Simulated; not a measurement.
**C4H5F: geometry optimisation**

The task: find the minimum of C4H5F nearest to the start.

The runs use an electronic-structure code; RKS r2SCAN-D4/def2-SVP.

## (1) The system as given

SMILES `FC1C=CC1`, 10 atoms, charge 0, spin multiplicity 1.

Atoms are counted from 1 here; the program's logs count them from 0.

Bond lengths: F1–C2 1.384 Å, C2–C3 1.514 Å, C2–C5 1.565 Å, C2–H6 1.115 Å, C3–C4 1.354 Å, C3–H7 1.101 Å, C4–C5 1.518 Å, C4–H8 1.102 Å, C5–H9 1.109 Å, C5–H10 1.112 Å. Angles: F1–C2–C3 117.3°, F1–C2–C5 116.0°, F1–C2–H6 107.8°, C3–C2–C5 87.0°, C3–C2–H6 114.4°, C5–C2–H6 113.5°, C2–C3–C4 92.8°, C2–C3–H7 132.6°, C4–C3–H7 134.5°, C3–C4–C5 95.0°, C3–C4–H8 133.2°, C5–C4–H8 131.7°, C2–C5–C4 84.8°, C2–C5–H9 111.3°, C2–C5–H10 117.1°, C4–C5–H9 114.8°, C4–C5–H10 117.9°, H9–C5–H10 109.1°.

Geometry (Å):

```
F    -1.78373    0.71932   -0.83032
C    -0.42495    0.55289   -0.62665
C     0.13733   -0.84343   -0.79230
C     0.63783   -0.86313    0.46515
C     0.04074    0.47398    0.86568
H     0.10566    1.33567   -1.21710
H     0.17315   -1.53554   -1.64728
H     1.28974   -1.56738    1.00689
H    -0.82524    0.40905    1.55604
H     0.73246    1.26736    1.22288
```

## (2) Relaxation

input.yaml

```yaml
crystal:
  periodic: [false, false, false]
  atoms:
    - { symbol: F, position_ang: [-1.783726, 0.719323, -0.830321] }
    - { symbol: C, position_ang: [-0.424946, 0.552889, -0.626653] }
    - { symbol: C, position_ang: [0.137326, -0.843428, -0.792303] }
    - { symbol: C, position_ang: [0.637832, -0.863125, 0.46515] }
    - { symbol: C, position_ang: [0.04074, 0.473981, 0.865683] }
    - { symbol: H, position_ang: [0.105663, 1.335668, -1.217103] }
    - { symbol: H, position_ang: [0.173151, -1.535535, -1.647277] }
    - { symbol: H, position_ang: [1.289743, -1.567384, 1.006894] }
    - { symbol: H, position_ang: [-0.825241, 0.409054, 1.556045] }
    - { symbol: H, position_ang: [0.732458, 1.267358, 1.222884] }
basis:
  gaussian: { orbitals: def2-SVP }
hamiltonian:
  xc: r2scan
  dispersion: d4
output:
  forces: true
relax:
  f_tol: 0.003
  max_steps: 120
```

The run is started by

```sh
$ dft run input.yaml --threads 1 --pin off --max-ram 2560MiB --backend cpu --events-out ev --progress --plain --runs-dir out
```

The log of the run:

```text
Warning: RAYON_NUM_THREADS=1 ignored (pool sized by the plan → 1); use --threads N
The last accepted step is kept in <dir> (removed where the run ends without a failure and the disk answers)
Engine: dft, x86_64-unknown-linux-gnu
Functional definition: r2SCAN
  parameter k0 = 0.174
  parameter k1 = 0.065
  parameter a1 = 4.9479
  exchange = r2scan_x(k0 = k0, k1 = k1, a1 = a1)
  correlation = r2scan_c
1070 factors; their error is unknown
mean field evaluation 1: about -6929.7471 eV, gradient 4.7e1 eV
mean field evaluation 2: about -6926.4584 eV, gradient 6.0e1 eV
mean field evaluation 4: about -6935.5775 eV, gradient 3.6e0 eV
mean field evaluation 8: about -6935.5257 eV, gradient 4.5e-1 eV
mean field evaluation 16: about -6935.5262 eV, gradient 3.9e-5 eV
mean field -6935.52619262 eV, -254.8758865104 hartree, gradient 3.9e-5 eV, S^2 0.000000; 0 other end points of the search recorded, 0 dependent functions left out
the calculation of the forces begins
reference -6935.52620117 eV, -254.8758868246 hartree; 19, 19 occupied and 76, 76 virtual orbitals, 1070 factors
relax step   1: F+E_penalty+E_count = -6935.56824168 eV  Δ(F+E_penalty+E_count) = +0.000e0 eV  max|allowed force component| = 2.511e-1 eV/Å  Δτ_max = 0.0000 Å  (28 SCF iters, accepted)
these checks for a lower state are left out or cut short: starts, cluster_reference, orbital_swaps, neighbouring_geometries, increment
1070 factors; their error is unknown
mean field -6935.53361265 eV, -254.8761591914 hartree, gradient 1.1e-5 eV, S^2 0.000000; 0 other end points of the search recorded, 0 dependent functions left out
the calculation of the forces begins
reference -6935.53362118 eV, -254.8761595049 hartree; 19, 19 occupied and 76, 76 virtual orbitals, 1070 factors
relax step   2: F+E_penalty+E_count = -6935.57566132 eV  Δ(F+E_penalty+E_count) = -7.420e-3 eV  max|allowed force component| = 7.222e-2 eV/Å  Δτ_max = 0.0092 Å  (32 SCF iters, accepted)
these checks for a lower state are left out or cut short: starts, cluster_reference, orbital_swaps, neighbouring_geometries, increment
1070 factors; their error is unknown
mean field -6935.53426978 eV, -254.8761833404 hartree, gradient 1.1e-5 eV, S^2 0.000000; 0 other end points of the search recorded, 0 dependent functions left out
the calculation of the forces begins
reference -6935.53427830 eV, -254.8761836536 hartree; 19, 19 occupied and 76, 76 virtual orbitals, 1070 factors
relax step   3: F+E_penalty+E_count = -6935.57631752 eV  Δ(F+E_penalty+E_count) = -6.562e-4 eV  max|allowed force component| = 3.834e-2 eV/Å  Δτ_max = 0.0100 Å  (32 SCF iters, accepted)
these checks for a lower state are left out or cut short: starts, cluster_reference, orbital_swaps, neighbouring_geometries, increment
1070 factors; their error is unknown
mean field evaluation 32: about -6935.6081 eV, gradient 5.3e-1 eV
mean field -6935.53439724 eV, -254.8761880245 hartree, gradient 1.1e-5 eV, S^2 0.000000; 0 other end points of the search recorded, 0 dependent functions left out
the calculation of the forces begins
reference -6935.53440576 eV, -254.8761883377 hartree; 19, 19 occupied and 76, 76 virtual orbitals, 1070 factors
relax step   4: F+E_penalty+E_count = -6935.57644578 eV  Δ(F+E_penalty+E_count) = -1.283e-4 eV  max|allowed force component| = 5.447e-3 eV/Å  Δτ_max = 0.0041 Å  (32 SCF iters, accepted)
these checks for a lower state are left out or cut short: starts, cluster_reference, orbital_swaps, neighbouring_geometries, increment
1070 factors; their error is unknown
mean field -6935.53440213 eV, -254.8761882044 hartree, gradient 1.1e-5 eV, S^2 0.000000; 0 other end points of the search recorded, 0 dependent functions left out
the calculation of the forces begins
reference -6935.53441066 eV, -254.8761885176 hartree; 19, 19 occupied and 76, 76 virtual orbitals, 1070 factors
relax step   5: F+E_penalty+E_count = -6935.57645097 eV  Δ(F+E_penalty+E_count) = -5.191e-6 eV  max|allowed force component| = 5.074e-3 eV/Å  Δτ_max = 0.0007 Å  (32 SCF iters, accepted)
these checks for a lower state are left out or cut short: starts, cluster_reference, orbital_swaps, neighbouring_geometries, increment
1070 factors; their error is unknown
mean field -6935.53440414 eV, -254.8761882781 hartree, gradient 1.1e-5 eV, S^2 0.000000; 0 other end points of the search recorded, 0 dependent functions left out
the calculation of the forces begins
reference -6935.53441266 eV, -254.8761885914 hartree; 19, 19 occupied and 76, 76 virtual orbitals, 1070 factors
relax step   6: F+E_penalty+E_count = -6935.57645336 eV  Δ(F+E_penalty+E_count) = -2.386e-6 eV  max|allowed force component| = 4.780e-3 eV/Å  Δτ_max = 0.0007 Å  (32 SCF iters, accepted)
these checks for a lower state are left out or cut short: starts, cluster_reference, orbital_swaps, neighbouring_geometries, increment
1070 factors; their error is unknown
mean field -6935.53440533 eV, -254.8761883217 hartree, gradient 1.1e-5 eV, S^2 0.000000; 0 other end points of the search recorded, 0 dependent functions left out
the calculation of the forces begins
reference -6935.53441385 eV, -254.8761886350 hartree; 19, 19 occupied and 76, 76 virtual orbitals, 1070 factors
relax step   7: F+E_penalty+E_count = -6935.57645499 eV  Δ(F+E_penalty+E_count) = -1.630e-6 eV  max|allowed force component| = 2.042e-3 eV/Å  Δτ_max = 0.0008 Å  (32 SCF iters, accepted)
1070 factors; their error is unknown
mean field evaluation 64: about -6935.5344 eV, gradient 3.8e-3 eV
mean field -6935.53440533 eV, -254.8761883217 hartree, gradient 1.1e-5 eV, S^2 0.000000; 1 other end points of the search recorded, 0 dependent functions left out
the calculation of the forces begins
reference -6935.53441385 eV, -254.8761886350 hartree; 19, 19 occupied and 76, 76 virtual orbitals, 1070 factors
Total energy: -6935.57646351 eV, -254.8777339314 hartree
Atom 0 at    -1.774356     0.711073    -0.821915 Å, force    -0.000064    -0.000094     0.000135 eV/Å
Atom 1 at    -0.419105     0.552033    -0.624776 Å, force     0.002042     0.001583    -0.001448 eV/Å
Atom 2 at     0.138165    -0.839729    -0.789020 Å, force     0.000027    -0.001420     0.000607 eV/Å
Atom 3 at     0.634775    -0.860648     0.462850 Å, force     0.000259     0.000943    -0.001148 eV/Å
Atom 4 at     0.041117     0.474396     0.862357 Å, force    -0.001357    -0.001012     0.001869 eV/Å
Atom 5 at     0.099744     1.331507    -1.214023 Å, force    -0.001065    -0.000493     0.000336 eV/Å
Atom 6 at     0.174829    -1.527201    -1.639276 Å, force     0.000034     0.000528     0.000528 eV/Å
Atom 7 at     1.278989    -1.563677     1.002001 Å, force    -0.000347     0.000199    -0.000101 eV/Å
Atom 8 at    -0.821085     0.410389     1.545997 Å, force     0.000684     0.000461    -0.000106 eV/Å
Atom 9 at     0.729926     1.260659     1.218805 Å, force    -0.000212    -0.000694    -0.000672 eV/Å
Dipole moment:     0.351285    -0.051785     0.095796 e Å
```

Wall time 13 s (1 thread of AMD EPYC 9R45 (Zen 5), shared host); peak memory 0.21 GiB.

Step by step:

```tsv
step	energy from step 1 (eV)	largest force component (eV/Å)
1	0.0000	0.2511
2	-0.0074	0.0722
3	-0.0081	0.0383
4	-0.0082	0.0054
5	-0.0082	0.0051
6	-0.0082	0.0048
7	-0.0082	0.0020
```

Bond lengths before and after, largest changes first:

```tsv
bond	before (Å)	after (Å)	change (Å)
C2–H6	1.115	1.106	-0.009
C5–H9	1.109	1.102	-0.007
C5–H10	1.112	1.104	-0.007
C2–C5	1.565	1.559	-0.007
C3–C4	1.354	1.347	-0.007
C4–H8	1.102	1.095	-0.007
C3–H7	1.101	1.094	-0.007
C2–C3	1.514	1.508	-0.006
```

## (3) What came out

| quantity | value |
| --- | --- |
| energy gained | 0.0082 eV |
| root mean square move | 0.009 Å |
| dipole moment | 1.77 D |

**Reading.** Bond lengths: F1–C2 1.379 Å, C2–C3 1.508 Å, C2–C5 1.559 Å, C2–H6 1.106 Å, C3–C4 1.347 Å, C3–H7 1.094 Å, C4–C5 1.515 Å, C4–H8 1.095 Å, C5–H9 1.102 Å, C5–H10 1.104 Å. Angles: F1–C2–C3 117.0°, F1–C2–C5 115.6°, F1–C2–H6 107.7°, C3–C2–C5 87.1°, C3–C2–H6 114.8°, C5–C2–H6 113.9°, C2–C3–C4 92.8°, C2–C3–H7 132.6°, C4–C3–H7 134.4°, C3–C4–C5 95.0°, C3–C4–H8 133.2°, C5–C4–H8 131.8°, C2–C5–C4 84.7°, C2–C5–H9 111.3°, C2–C5–H10 117.2°, C4–C5–H9 114.8°, C4–C5–H10 117.9°, H9–C5–H10 109.2°. No frequencies were computed here.
